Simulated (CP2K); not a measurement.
# A workflow on C2H3O2 (SMILES [CH2]OC=O)

Aim: a structure relaxation (PM6-FM), then a geometry optimisation (PM6-FM), then a structure relaxation (PM6-FM), then a structure relaxation (PM6-FM), then a geometry optimisation (PM6-FM), then a structure relaxation (PM6-FM) of C2H3O2. 

The results are computed with CP2K 2026.2.

2 further runs of the same task are left out: 2 set aside as unsound or not needed.

## (1) The molecule

C2H3O2: 7 atoms, total charge 0, spin state doublet. As SMILES, `[CH2]OC=O`. One bond was lengthened or shortened from a relaxed shape. The run starts from this shape.

Bond lengths: C1–O2 1.335 Å, O2–C3 1.342 Å, C3–O4 1.202 Å, C1–H5 1.075 Å, C1–H6 1.070 Å, C3–H7 1.098 Å. Angles: C1–O2–C3 120.3°, O2–C3–O4 125.6°, O2–C1–H5 120.0°, O2–C1–H6 115.6°, O2–C3–H7 108.8°, O4–C3–H7 125.6°, H5–C1–H6 124.5°.

## (2) A structure relaxation at PM6-FM (held atoms (4, 3), held value 1.2019 angstrom, restraint k 0.5 a.u.) (run 1)

Input file gas.inp:

```
&GLOBAL
    PROJECT_NAME gas
    RUN_TYPE GEO_OPT
    PRINT_LEVEL LOW
&END GLOBAL

! ionic moves
&MOTION
    &GEO_OPT
        OPTIMIZER BFGS
        MAX_ITER 100
        MAX_FORCE 0.001
        RMS_FORCE 6.7E-04
    &END GEO_OPT
    &CONSTRAINT
        &COLLECTIVE
            COLVAR 1
            INTERMOLECULAR T
            TARGET [angstrom] 1.2019
            &RESTRAINT
                K 0.5
            &END RESTRAINT
        &END COLLECTIVE
    &END CONSTRAINT
    ! extra output
    &PRINT
        &TRAJECTORY
            &EACH
                GEO_OPT 1
            &END EACH
        &END TRAJECTORY
        &FORCES ON
            &EACH
                GEO_OPT 1
            &END EACH
        &END FORCES
        &RESTART OFF
        &END RESTART
        &RESTART_HISTORY OFF
        &END RESTART_HISTORY
    &END PRINT
&END MOTION

&FORCE_EVAL
    METHOD QS
    &DFT
        CHARGE 0
        MULTIPLICITY 2
        UKS T
        ! Quickstep
        &QS
            METHOD PM6-FM
            EPS_DEFAULT 1.0E-10
            &SE
                &COULOMB
                    CUTOFF [angstrom] 50
                    RC_RANGE [angstrom] 0
                &END COULOMB
                &EXCHANGE
                    CUTOFF [angstrom] 50
                    RC_RANGE [angstrom] 0
                &END EXCHANGE
            &END SE
        &END QS
        &POISSON
            PERIODIC NONE
            POISSON_SOLVER ANALYTIC
        &END POISSON
        &SCF
            SCF_GUESS ATOMIC
            EPS_SCF 1.0E-06
            MAX_SCF 100
            &DIAGONALIZATION
                ALGORITHM STANDARD
            &END DIAGONALIZATION
            &MIXING
                METHOD DIRECT_P_MIXING
                ALPHA 0.4
            &END MIXING
        &END SCF
        &PRINT
            &MOMENTS
                PERIODIC F
                REFERENCE COM
                MAX_MOMENT 1
            &END MOMENTS
            &MULLIKEN OFF
            &END MULLIKEN
            &HIRSHFELD OFF
            &END HIRSHFELD
        &END PRINT
    &END DFT
    &SUBSYS
        &CELL
            ABC [angstrom] 19.3 19.7 16.8
            PERIODIC NONE
        &END CELL
        &COORD
            C     -0.733072     0.908469    -0.073806
            O      0.483168     0.455449     0.237134
            C      0.776188    -0.846881     0.098964
            O      0.022200    -1.695720    -0.295420
            H     -1.482412     0.228779    -0.436626
            H     -0.884072     1.958939     0.064114
            H      1.818038    -1.008981     0.405654
        &END COORD
        &TOPOLOGY
            &CENTER_COORDINATES
            &END CENTER_COORDINATES
        &END TOPOLOGY
        &COLVAR
            &DISTANCE
                ATOMS 4 3
            &END DISTANCE
        &END COLVAR
    &END SUBSYS
&END FORCE_EVAL
```

Command:

```bash
OMP_NUM_THREADS=1 cp2k.psmp -i gas.inp -o gas.out
```

The log of the run:

```text
CP2K| version string:                                       CP2K version 2026.2
[...]
 GLOBAL| Method name                                                        CP2K
[...]
 GLOBAL| Run type                                                        GEO_OPT
[...]
                             - Atoms:                                          7
[...]
                             - Spherical basis functions:                     19
[...]
 Number of electrons:                                                         12
[...]
     1 P_Mix/Diag. 0.40E+00    0.0     0.35555633       -23.3830720568 -2.34E+01
[...]
  *** SCF run converged in    17 steps ***
[...]
 ENERGY| Total FORCE_EVAL ( QS ) energy [hartree]            -29.200313326227551
[...]
 OPT| Step number                                                              0
[...]
 OPT| Total energy [hartree]                                      -29.2003133262
[...]
 OPT| Step number                                                              9
[...]
 OPT| Total energy [hartree]                                      -29.2226302030
[...]
 OPT| Step number                                                             10
[...]
 OPT| Total energy [hartree]                                      -29.2226337838
[...]
 ***                    GEOMETRY OPTIMIZATION COMPLETED                      ***
[...]
    11 DIIS/Diag.  0.20E-06    0.0     0.00000040       -29.2236609340 -3.89E-12
  *** SCF run converged in    11 steps ***
  Core-core repulsion energy [eV]:                           1418.66495314024883
  Core Hamiltonian energy [eV]:                             -1288.60662729159594
  Two-electron integral energy [eV]:                        -1850.54916243551475
  Electronic energy [eV]:                                   -2213.88120850935320
  Total energy [eV]:                                         -795.21625536910449
  Atomic reference energy [eV]:                               785.52145647242457
  Heat of formation [kcal/mol]:                              -223.56739139073176
[...]
 SE_DIPOLE| Moment [Debye]         -1.01116572      -1.79849985      -0.64698091
 SE_DIPOLE| Derivative [a.u.]       0.00000000       0.00000000       0.00000000
 ENERGY| Total FORCE_EVAL ( QS ) energy [hartree]            -29.222633783788154
[...]
```

Run time: 0.44 s. Hardware: 1 thread of Arm Neoverse V2, shared host.

Steps, from the record of the run:

```
step  energy from the first frame kept (eV)
   1                                 0.0000
   2                                -0.3993
   3                                -0.4151
   4                                -0.4302
   5                                -0.4402
   6                                -0.4462
   7                                -0.4497
   8                                -0.4505
   9                                -0.4508
  10                                -0.4509
  11                                -0.4509
```

After the run. Bond lengths: C1–O2 1.340 Å, O2–C3 1.413 Å, C3–O4 1.226 Å, C1–H5 1.094 Å, C1–H6 1.098 Å, C3–H7 1.170 Å. Angles: C1–O2–C3 120.2°, O2–C3–O4 137.8°, O2–C1–H5 125.8°, O2–C1–H6 113.1°, O2–C3–H7 95.5°, O4–C3–H7 126.7°, H5–C1–H6 121.1°.

## (3) A structure relaxation at PM6-FM (held atoms (4, 3), held value 1.5024 angstrom, restraint k 0.5 a.u.) (run 2)

Input file mol.inp:

```
&GLOBAL
   PROJECT mol
   RUN_TYPE GEO_OPT
   PRINT_LEVEL LOW
&END GLOBAL
&MOTION
   &GEO_OPT
      OPTIMIZER BFGS
      MAX_ITER 100
      MAX_FORCE 0.001
      RMS_FORCE 6.7E-04
   &END GEO_OPT
   &CONSTRAINT
      &COLLECTIVE
         COLVAR 1
         INTERMOLECULAR T
         TARGET [angstrom] 1.5024
         &RESTRAINT
            K 0.5
         &END RESTRAINT
      &END COLLECTIVE
   &END CONSTRAINT
   &PRINT
      &TRAJECTORY
         &EACH
            GEO_OPT 1
         &END EACH
      &END TRAJECTORY
      &FORCES ON
         &EACH
            GEO_OPT 1
         &END EACH
      &END FORCES
      &RESTART OFF
      &END RESTART
      &RESTART_HISTORY OFF
      &END RESTART_HISTORY
   &END PRINT
&END MOTION
&FORCE_EVAL
   METHOD QS
   &DFT
      MULTIPLICITY 2
      UNRESTRICTED_KOHN_SHAM T
      &QS
         METHOD PM6-FM
         EPS_DEFAULT 1.0E-10
         &SE
            &COULOMB
               CUTOFF [angstrom] 50
               RC_RANGE [angstrom] 0
            &END COULOMB
            &EXCHANGE
               CUTOFF [angstrom] 50
               RC_RANGE [angstrom] 0
            &END EXCHANGE
         &END SE
      &END QS
      &POISSON
         PERIODIC NONE
         POISSON_SOLVER ANALYTIC
      &END POISSON
      &SCF
         SCF_GUESS ATOMIC
         EPS_SCF 1.0E-06
         MAX_SCF 100
         &DIAGONALIZATION
            ALGORITHM STANDARD
         &END DIAGONALIZATION
         &MIXING
            METHOD DIRECT_P_MIXING
            ALPHA 0.4
         &END MIXING
      &END SCF
      &PRINT
         &MOMENTS
            PERIODIC F
            REFERENCE COM
            MAX_MOMENT 1
         &END MOMENTS
         &MULLIKEN OFF
         &END MULLIKEN
         &HIRSHFELD OFF
         &END HIRSHFELD
      &END PRINT
   &END DFT
   &SUBSYS
      &CELL
         ABC 19.3 19.9 16.8
         PERIODIC NONE
      &END CELL
      &COORD
         C     -0.544560     1.120696     0.024798
         O      0.671680     0.667676     0.335738
         C      0.964700    -0.634654     0.197568
         O      0.022200    -1.695720    -0.295420
         H     -1.293900     0.441006    -0.338022
         H     -0.695560     2.171166     0.162718
         H      2.006550    -0.796754     0.504258
      &END COORD
      &TOPOLOGY
         &CENTER_COORDINATES
         &END CENTER_COORDINATES
      &END TOPOLOGY
      &COLVAR
         &DISTANCE
            ATOMS 4 3
         &END DISTANCE
      &END COLVAR
   &END SUBSYS
&END FORCE_EVAL
```

Command:

```bash
OMP_NUM_THREADS=1 cp2k.psmp -i mol.inp -o mol.out
```

The log of the run:

```text
CP2K| version string:                                       CP2K version 2026.2
[...]
 GLOBAL| Method name                                                        CP2K
[...]
 GLOBAL| Run type                                                        GEO_OPT
[...]
                             - Atoms:                                          7
[...]
                             - Spherical basis functions:                     19
[...]
 Number of electrons:                                                         12
[...]
     1 P_Mix/Diag. 0.40E+00    0.0     0.35364635       -23.6891027963 -2.37E+01
[...]
  *** SCF run converged in    19 steps ***
[...]
 ENERGY| Total FORCE_EVAL ( QS ) energy [hartree]            -29.158511836704022
[...]
 OPT| Step number                                                              0
[...]
 OPT| Total energy [hartree]                                      -29.1585118367
[...]
 OPT| Step number                                                              9
[...]
 OPT| Total energy [hartree]                                      -29.1803772593
[...]
 OPT| Step number                                                             10
[...]
 OPT| Total energy [hartree]                                      -29.1803797498
[...]
 ***                    GEOMETRY OPTIMIZATION COMPLETED                      ***
[...]
    10 DIIS/Diag.  0.16E-06    0.0     0.00000027       -29.1950483964 -2.85E-12
  *** SCF run converged in    10 steps ***
  Core-core repulsion energy [eV]:                           1398.82209261193907
  Core Hamiltonian energy [eV]:                             -1286.42444767132133
  Two-electron integral energy [eV]:                        -1813.67062713426458
  Electronic energy [eV]:                                   -2193.25976123845385
  Total energy [eV]:                                         -794.43766862651466
  Atomic reference energy [eV]:                               785.52145647242457
  Heat of formation [kcal/mol]:                              -205.61275314941525
[...]
 SE_DIPOLE| Moment [Debye]         -1.41025889      -3.54283667      -1.08621824
 SE_DIPOLE| Derivative [a.u.]       0.00000000       0.00000000       0.00000000
 ENERGY| Total FORCE_EVAL ( QS ) energy [hartree]            -29.180379749818734
[...]
```

Run time: 0.46 s. Hardware: 1 thread of Arm Neoverse V2, shared host.

Step by step:

```
step  energy from the first frame kept (eV)
   1                                 0.0000
   2                                -1.3384
   3                                -1.3406
   4                                -1.4261
   5                                -1.4279
   6                                -1.4300
   7                                -1.4308
   8                                -1.4321
   9                                -1.4324
  10                                -1.4325
  11                                -1.4325
```

After the run. Bond lengths: C1–O2 1.338 Å, O2–C3 1.363 Å, C3–O4 1.412 Å, C1–H5 1.105 Å, C1–H6 1.100 Å, C3–H7 1.134 Å. Angles: C1–O2–C3 119.4°, O2–C3–O4 133.3°, O2–C1–H5 124.9°, O2–C1–H6 113.2°, O2–C3–H7 106.5°, O4–C3–H7 120.3°, H5–C1–H6 121.9°.

## (4) A geometry optimisation at PM6-FM (held atoms (4, 3), held value 1.8028 angstrom, restraint k 0.5 a.u.) (run 3)

Input file qs.inp:

```
&GLOBAL
  PROJECT_NAME qs
  RUN_TYPE GEO_OPT
  PRINT_LEVEL LOW
&END GLOBAL

&FORCE_EVAL
  METHOD QS
  &DFT
    CHARGE 0
    MULTIPLICITY 2
    LSD T
    &QS
      METHOD PM6-FM
      EPS_DEFAULT 1.0E-10
      &SE
        &COULOMB
          CUTOFF [angstrom] 50
          RC_RANGE [angstrom] 0
        &END COULOMB
        &EXCHANGE
          CUTOFF [angstrom] 50
          RC_RANGE [angstrom] 0
        &END EXCHANGE
      &END SE
    &END QS
    &POISSON
      PERIODIC NONE
      POISSON_SOLVER ANALYTIC
    &END POISSON
    &SCF
      SCF_GUESS ATOMIC
      EPS_SCF 1.0E-06
      MAX_SCF 100
      &DIAGONALIZATION
        ALGORITHM STANDARD
      &END DIAGONALIZATION
      &MIXING
        METHOD DIRECT_P_MIXING
        ALPHA 0.4
      &END MIXING
    &END SCF
    # extra output
    &PRINT
      &MOMENTS
        PERIODIC F
        REFERENCE COM
        MAX_MOMENT 1
      &END MOMENTS
      &MULLIKEN OFF
      &END MULLIKEN
      &HIRSHFELD OFF
      &END HIRSHFELD
    &END PRINT
  &END DFT
  &SUBSYS
    # box in angstrom
    &CELL
      ABC [angstrom] 19.3 20.1 16.9
      PERIODIC NONE
    &END CELL
    &COORD
      C     -0.356110     1.332853     0.123370
      O      0.860130     0.879833     0.434310
      C      1.153150    -0.422497     0.296140
      O      0.022200    -1.695720    -0.295420
      H     -1.105450     0.653163    -0.239450
      H     -0.507110     2.383323     0.261290
      H      2.195000    -0.584597     0.602830
    &END COORD
    &TOPOLOGY
      &CENTER_COORDINATES
      &END CENTER_COORDINATES
    &END TOPOLOGY
    &COLVAR
      &DISTANCE
        ATOMS 4 3
      &END DISTANCE
    &END COLVAR
  &END SUBSYS
&END FORCE_EVAL

# ionic moves
&MOTION
  &GEO_OPT
    OPTIMIZER BFGS
    MAX_ITER 100
    MAX_FORCE 0.001
    RMS_FORCE 6.7E-04
  &END GEO_OPT
  &CONSTRAINT
    &COLLECTIVE
      COLVAR 1
      INTERMOLECULAR T
      TARGET [angstrom] 1.8028
      &RESTRAINT
        K 0.5
      &END RESTRAINT
    &END COLLECTIVE
  &END CONSTRAINT
  # extra output
  &PRINT
    &TRAJECTORY
      &EACH
        GEO_OPT 1
      &END EACH
    &END TRAJECTORY
    &FORCES ON
      &EACH
        GEO_OPT 1
      &END EACH
    &END FORCES
    &RESTART OFF
    &END RESTART
    &RESTART_HISTORY OFF
    &END RESTART_HISTORY
  &END PRINT
&END MOTION
```

Command:

```bash
OMP_NUM_THREADS=1 cp2k.psmp qs.inp > qs.out
```

The log of the run:

```text
CP2K| version string:                                       CP2K version 2026.2
 CP2K| Input file name                                                    qs.inp

[... 430 lines left out ...]
 OPT| RMS step size is converged                                              NO
[... 344 lines left out ...]
 SE_DIPOLE| Derivative [a.u.]       0.00000000       0.00000000       0.00000000
[... 347 lines left out ...]
  Total energy [eV]:                                         -791.40806341929363
[... 349 lines left out ...]
 OPT| Maximum gradient is converged                                           NO
[... 434 lines left out ...]
 OPT| Convergence limit for maximum step size                       0.0030000000
[... 487 lines left out ...]
 *  \___/     SCF run NOT converged. To continue the calculation regardless,   *
 *    |             please set the keyword IGNORE_CONVERGENCE_FAILURE.         *
[... 5 lines left out ...]
 ===== Routine Calling Stack =====

            7 scf_env_do_scf
            6 qs_energies
            5 qs_forces
            4 cp_eval_at
            3 geoopt_bfgs
            2 cp_geo_opt
            1 CP2K

Program received signal SIGABRT: Process abort signal.

Backtrace for this error:
#0  0x4f423281f957 in ???
#1  0x4f42530d4cac in __pthread_kill_implementation
#2  0x4f425307bfb7 in raise
#3  0x4f4253065d37 in abort
#4  0x4f4232ef2d83 in ???
#5  0x4f4232ef4297 in ???
#6  0x4f4233dc99ab in ???
#7  0x4f4233dd3c7b in ???
#8  0x4f4233c4555b in ???
#9  0x4f4232ad4d13 in ???
#10  0x4f42328ca0cf in ???
#11  0x4f423439f98b in ???
#12  0x4f4235062a7b in ???
#13  0x4f423439ed83 in ???
#14  0x4f42331a6f57 in ???
#15  0x4f42331a9d0b in ???
#16  0x4f42328c0db3 in ???
#17  0x4f42328bef13 in ???
#18  0x4f4253066573 in __libc_start_call_main
#19  0x4f4253066657 in __libc_start_main_impl
#20  0x4f42328bf06f in ???
#21  0xffffffffffffffff in ???
```

It took 1.1 s on 1 thread of Arm Neoverse V2, shared host.

No converged result was reached.

## (5) A geometry optimisation at PM6-FM (held atoms (4, 3), held value 2.1033 angstrom, restraint k 0.5 a.u.) (run 4)

Input file job.inp:

```
&GLOBAL
 PROJECT job
 RUN_TYPE GEO_OPT
 PRINT_LEVEL LOW
&END GLOBAL
&MOTION
 &GEO_OPT
  OPTIMIZER BFGS
  MAX_ITER 100
  MAX_FORCE 0.001
  RMS_FORCE 6.7E-04
 &END GEO_OPT
 &CONSTRAINT
  &COLLECTIVE
   COLVAR 1
   INTERMOLECULAR T
   TARGET [angstrom] 2.1033
   &RESTRAINT
    K 0.5
   &END RESTRAINT
  &END COLLECTIVE
 &END CONSTRAINT
 &PRINT
  &TRAJECTORY
   &EACH
    GEO_OPT 1
   &END EACH
  &END TRAJECTORY
  &FORCES ON
   &EACH
    GEO_OPT 1
   &END EACH
  &END FORCES
  &RESTART OFF
  &END RESTART
  &RESTART_HISTORY OFF
  &END RESTART_HISTORY
 &END PRINT
&END MOTION
&FORCE_EVAL
 METHOD QS
 &DFT
  MULTIPLICITY 2
  UKS T
  &QS
   METHOD PM6-FM
   EPS_DEFAULT 1.0E-10
   &SE
    &COULOMB
     CUTOFF [angstrom] 50
     RC_RANGE [angstrom] 0
    &END COULOMB
    &EXCHANGE
     CUTOFF [angstrom] 50
     RC_RANGE [angstrom] 0
    &END EXCHANGE
   &END SE
  &END QS
  &POISSON
   PERIODIC NONE
   POISSON_SOLVER ANALYTIC
  &END POISSON
  &SCF
   SCF_GUESS ATOMIC
   EPS_SCF 1.0E-06
   MAX_SCF 100
   &DIAGONALIZATION
    ALGORITHM STANDARD
   &END DIAGONALIZATION
   &MIXING
    METHOD DIRECT_P_MIXING
    ALPHA 0.4
   &END MIXING
  &END SCF
  &PRINT
   &MOMENTS
    PERIODIC F
    REFERENCE COM
    MAX_MOMENT 1
   &END MOMENTS
   &MULLIKEN OFF
   &END MULLIKEN
   &HIRSHFELD OFF
   &END HIRSHFELD
  &END PRINT
 &END DFT
 &SUBSYS
  &CELL
   ABC 19.3 20.3 17
   PERIODIC NONE
  &END CELL
  &COORD
   C     -0.167597     1.545080     0.221974
   O      1.048643     1.092060     0.532914
   C      1.341663    -0.210270     0.394744
   O      0.022200    -1.695720    -0.295420
   H     -0.916937     0.865390    -0.140846
   H     -0.318597     2.595550     0.359894
   H      2.383513    -0.372370     0.701434
  &END COORD
  &TOPOLOGY
   &CENTER_COORDINATES
   &END CENTER_COORDINATES
  &END TOPOLOGY
  &COLVAR
   &DISTANCE
    ATOMS 4 3
   &END DISTANCE
  &END COLVAR
 &END SUBSYS
&END FORCE_EVAL
```

Command:

```bash
OMP_NUM_THREADS=1 cp2k.psmp job.inp > job.out
```

The log of the run:

```text
CP2K| version string:                                       CP2K version 2026.2
 CP2K| Input file name                                                   job.inp

[... 329 lines left out ...]
 SE_DIPOLE| Dipole type                                             non-periodic
[... 217 lines left out ...]
 SE_DIPOLE| Dipole type                                             non-periodic
[... 204 lines left out ...]
 SE_DIPOLE| Dipole type                                             non-periodic
[... 248 lines left out ...]
 SE_DIPOLE| Dipole type                                             non-periodic
[... 213 lines left out ...]
 SE_DIPOLE| Dipole type                                             non-periodic
[... 338 lines left out ...]
 *  \___/     SCF run NOT converged. To continue the calculation regardless,   *
 *    |             please set the keyword IGNORE_CONVERGENCE_FAILURE.         *
[... 5 lines left out ...]
 ===== Routine Calling Stack =====

            7 scf_env_do_scf
            6 qs_energies
            5 qs_forces
            4 cp_eval_at
            3 geoopt_bfgs
            2 cp_geo_opt
            1 CP2K

Program received signal SIGABRT: Process abort signal.

Backtrace for this error:
#0  0x4f45cd16f957 in ???
#1  0x4f45eda24cac in __pthread_kill_implementation
#2  0x4f45ed9cbfb7 in raise
#3  0x4f45ed9b5d37 in abort
#4  0x4f45cd842d83 in ???
#5  0x4f45cd844297 in ???
#6  0x4f45ce7199ab in ???
#7  0x4f45ce723c7b in ???
#8  0x4f45ce59555b in ???
#9  0x4f45cd424d13 in ???
#10  0x4f45cd21a0cf in ???
#11  0x4f45cecef98b in ???
#12  0x4f45cf9b2a7b in ???
#13  0x4f45ceceed83 in ???
#14  0x4f45cdaf6f57 in ???
#15  0x4f45cdaf9d0b in ???
#16  0x4f45cd210db3 in ???
#17  0x4f45cd20ef13 in ???
#18  0x4f45ed9b6573 in __libc_start_call_main
#19  0x4f45ed9b6657 in __libc_start_main_impl
#20  0x4f45cd20f06f in ???
#21  0xffffffffffffffff in ???
```

Run time: 1 s. Hardware: 1 thread of Arm Neoverse V2, shared host.

No converged result was reached.

[end of part 1 of 2]
